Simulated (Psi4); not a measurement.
**revPBE/def2-SVP run of C2H3F3 (1,1,2-trifluoroethane)**

What is the vertical ionisation energy of C2H3F3 (1,1,2-trifluoroethane) at revPBE/def2-SVP? 

The calculation is run with Psi4 1.11.

### Step 1. The structure to begin with

C2H3F3: 8 atoms, total charge 0, spin state singlet. As SMILES, `FCC(F)F`. The coordinates come from a PBE0-D4/def2-TZVP relaxation. This is one conformer, not always the lowest.

Bond lengths: F1–C2 1.372 Å, C2–C3 1.509 Å, C3–F4 1.352 Å, C3–F5 1.356 Å, C2–H6 1.093 Å, C2–H7 1.093 Å, C3–H8 1.095 Å. Some angles: F1–C2–C3 109.3°, C2–C3–F4 110.4°, C2–C3–F5 108.3°, F4–C3–F5 107.9°, F1–C2–H6 109.4°, F1–C2–H7 109.2°, C3–C2–H6 109.5°, C3–C2–H7 109.4°, C2–C3–H8 113.0°, F4–C3–H8 108.2°.

### Step 2. Energy and forces at revPBE/def2-SVP

Contents of c2h3f3.xyz:

```xyz
8
C2H3F3
F     -1.142800    -0.681000     1.163100
C     -0.188200     0.195100     0.711800
C      0.172900    -0.152400    -0.711300
F      0.824200    -1.335800    -0.756500
F      1.011700     0.803600    -1.182200
H      0.701700     0.118900     1.342500
H     -0.588500     1.211500     0.747300
H     -0.698800    -0.217000    -1.370500
```

Contents of job.py:

```python
import psi4

psi4.set_memory(1600000000)
psi4.set_num_threads(1)
psi4.core.set_output_file('c2h3f3.out', False)

with open('c2h3f3.xyz') as f:
    atoms = ''.join(f.readlines()[2:])
m = psi4.geometry('0 1\n' + atoms + 'symmetry c1')

psi4.set_options({
    'basis': 'def2-SVP',
    'puream': True,
    'e_convergence': 1e-09,
    'd_convergence': 1e-08,
    'scf_type': 'pk',
    'dft_radial_points': 99,
    'dft_spherical_points': 590,
})

result, w = psi4.gradient("revpbe", molecule=m, return_wfn=True)
psi4.oeprop(w, "DIPOLE", "LOWDIN_CHARGES", "MAYER_INDICES", title="REVPBE")
print('gradient / Eh bohr^-1')
print(result.np.round(6))
print(f'energy = {w.energy():.10f} Eh')
```

Launch:

```bash
$ python job.py
```

c2h3f3.out (excerpt; [...] marks lines left out):

```text
[...]
  Running in c1 symmetry.
[...]
  Nuclear repulsion =  191.359785586364609
[...]
  Multiplicity = 1
[...]
  Nalpha       = 21
  Nbeta        = 21
[...]
    Number of basis functions: 85
[...]
   @RKS iter   1:  -376.98831560624490   -1.47994e-01   6.11848e-03 ADIIS/DIIS
[...]
   @RKS iter  12:  -377.11691893866703   -5.45697e-12   3.14184e-09 DIIS
[...]
    Orbital Energies [Eh]
    ---------------------
    Doubly Occupied:
       1A    -24.286148     2A    -24.282747     3A    -24.268416
       4A    -10.060207     5A     -9.991555     6A     -1.142451
       7A     -1.089367     8A     -1.079935     9A     -0.693243
      10A     -0.585518    11A     -0.505266    12A     -0.496367
      13A     -0.477508    14A     -0.442161    15A     -0.429329
      16A     -0.367518    17A     -0.356543    18A     -0.337901
      19A     -0.329413    20A     -0.299222    21A     -0.277823
[...]
  @RKS Final Energy:  -377.11691893866703
   => Energetics <=
    Nuclear Repulsion Energy =            191.3597855863646089
    One-Electron Energy =                -902.2531748741504316
    Two-Electron Energy =                 377.0199443696199069
    DFT Exchange-Correlation Energy =     -43.2434740205011323
    Empirical Dispersion Energy =           0.0000000000000000
    VV10 Nonlocal Energy =                  0.0000000000000000
    Total Energy =                       -377.1169189386670269
[...]
  -Total Gradient:
     Atom            X                  Y                   Z
    ------   -----------------  -----------------  -----------------
       1        0.009187876893     0.008253763786    -0.005187841106
       2        0.005947710189     0.004027941483    -0.000171715161
       3       -0.003198998531    -0.001379722083    -0.001704286553
       4       -0.006233199720     0.015567780630     0.000070334425
       5       -0.009289174331    -0.013224481788     0.006465484004
       6       -0.011202423090    -0.000911808932    -0.005999575140
       7        0.002760213143    -0.012669125573    -0.000388661475
       8        0.012037200711     0.000304398339     0.006923658709
[...]
 Multipole Moments:
 ------------------------------------------------------------------------------------
     Multipole            Electronic (a.u.)      Nuclear  (a.u.)        Total (a.u.)
 ------------------------------------------------------------------------------------
 L = 1.  Multiply by 2.5417464519 to convert [e a0] to [Debye]
 Dipole X            :          1.0094488           -1.2002167           -0.1907679
 Dipole Y            :         -1.7167565            2.1837562            0.4669998
 Dipole Z            :         -1.3374336            1.4030447            0.0656112
 Magnitude           :                                                    0.5087102
[...]
```

On the terminal:

```text
gradient / Eh bohr^-1
[[ 9.1880e-03  8.2540e-03 -5.1880e-03]
 [ 5.9480e-03  4.0280e-03 -1.7200e-04]
 [-3.1990e-03 -1.3800e-03 -1.7040e-03]
 [-6.2330e-03  1.5568e-02  7.0000e-05]
 [-9.2890e-03 -1.3224e-02  6.4650e-03]
 [-1.1202e-02 -9.1200e-04 -6.0000e-03]
 [ 2.7600e-03 -1.2669e-02 -3.8900e-04]
 [ 1.2037e-02  3.0400e-04  6.9240e-03]]
energy = -377.1169189387 Eh
```

Wall time 20 s (1 thread of Intel Xeon Platinum 8488C (Sapphire Rapids), shared host); peak memory 0.78 GiB.

### Step 3. The doublet cation: the energy at U-revPBE/def2-SVP

Contents of c2h3f3.in:

```
memory 1.6 GB

molecule molecule1 {
  1 2
  F     -1.142800    -0.681000     1.163100
  C     -0.188200     0.195100     0.711800
  C      0.172900    -0.152400    -0.711300
  F      0.824200    -1.335800    -0.756500
  F      1.011700     0.803600    -1.182200
  H      0.701700     0.118900     1.342500
  H     -0.588500     1.211500     0.747300
  H     -0.698800    -0.217000    -1.370500
  symmetry c1
  no_reorient
  no_com
}

set {
  basis                def2-SVP
  reference            uks
  puream               true
  e_convergence        1e-09
  d_convergence        1e-08
  scf_type             pk
  dft_radial_points    99
  dft_spherical_points 590
  maxiter              200
}

energy_value, wavefunction = energy('revpbe', return_wfn=True)
oeprop(wavefunction, 'MAYER_INDICES', 'DIPOLE', 'WIBERG_LOWDIN_INDICES', title='REVPBE')
print_variables()
```

Launch:

```bash
$ psi4 -n 1 c2h3f3.in c2h3f3.out
```

c2h3f3.out (excerpt; [...] marks lines left out):

```text
[...]
  Running in c1 symmetry.
[...]
  Nuclear repulsion =  191.359785586364609
[...]
  Multiplicity = 2
[...]
  Nalpha       = 21
  Nbeta        = 20
[...]
    Number of basis functions: 85
[...]
   @UKS iter   1:  -376.62678271836205    2.13539e-01   4.36098e-03 ADIIS/DIIS
[...]
   @UKS iter  15:  -376.69994944462991   -7.56017e-12   9.90471e-09 DIIS
[...]
   @S^2 Observed:                7.508884960E-01
[...]
    Orbital Energies [Eh]
    ---------------------
    Alpha Occupied:
       1A    -24.593097     2A    -24.592685     3A    -24.582480
       4A    -10.371514     5A    -10.286793     6A     -1.441030
       7A     -1.389553     8A     -1.378322     9A     -0.995794
      10A     -0.871338    11A     -0.796670    12A     -0.784356
      13A     -0.773076    14A     -0.726945    15A     -0.709412
      16A     -0.661122    17A     -0.658591    18A     -0.627944
      19A     -0.624098    20A     -0.585239    21A     -0.579244
    Alpha Virtual:
      22A     -0.242923    23A     -0.188622    24A     -0.160383
      25A     -0.139394    26A     -0.115144    27A     -0.103606
[...]
  @UKS Final Energy:  -376.69994944462991
   => Energetics <=
    Nuclear Repulsion Energy =            191.3597855863646089
    One-Electron Energy =                -890.0496647785577125
    Two-Electron Energy =                 364.7767322286181297
    DFT Exchange-Correlation Energy =     -42.7868024810549414
    Empirical Dispersion Energy =           0.0000000000000000
    VV10 Nonlocal Energy =                  0.0000000000000000
    Total Energy =                       -376.6999494446299082
[...]
 Multipole Moments:
 ------------------------------------------------------------------------------------
     Multipole            Electronic (a.u.)      Nuclear  (a.u.)        Total (a.u.)
 ------------------------------------------------------------------------------------
 L = 1.  Multiply by 2.5417464519 to convert [e a0] to [Debye]
 Dipole X            :        -10.6693130           10.5078221           -0.1614909
 Dipole Y            :         18.2688806          -18.0453727            0.2235079
 Dipole Z            :         11.7125321          -11.8260951           -0.1135629
 Magnitude           :                                                    0.2982140
[...]
```

Run time: 27 s. Hardware: 1 thread of Intel Xeon Platinum 8488C (Sapphire Rapids), shared host; peak memory 0.79 GiB.

### Step 4. Outcome

At revPBE/def2-SVP:

| quantity | value |
| --- | --- |
| singlet C2H3F3: total energy | -377.11692 Eh |
| singlet C2H3F3: dipole moment | 1.29 D |
| singlet C2H3F3: HOMO energy | -7.56 eV |
| singlet C2H3F3: LUMO energy | 1.02 eV |
| singlet C2H3F3: HOMO–LUMO gap | 8.58 eV |
| singlet C2H3F3: largest force on an atom | 0.895 eV/Å |
| doublet cation: total energy | -376.69995 Eh |
| doublet cation: HOMO energy (highest over α and β) | -15.59 eV |
| doublet cation: LUMO energy (lowest over α and β) | -15.15 eV |
| doublet cation: ⟨S²⟩ | 0.751 |
| vertical ionisation energy (to the doublet cation) | 11.346 eV |

In words: Removing an electron at fixed nuclei costs 11.35 eV (262 kcal/mol). The largest force (singlet C2H3F3) is 0.90 eV/Å: the shape isn't a stationary point for this species at this level. −ε(HOMO) before ionisation, 7.56 eV, is 3.79 eV below this ionisation energy.
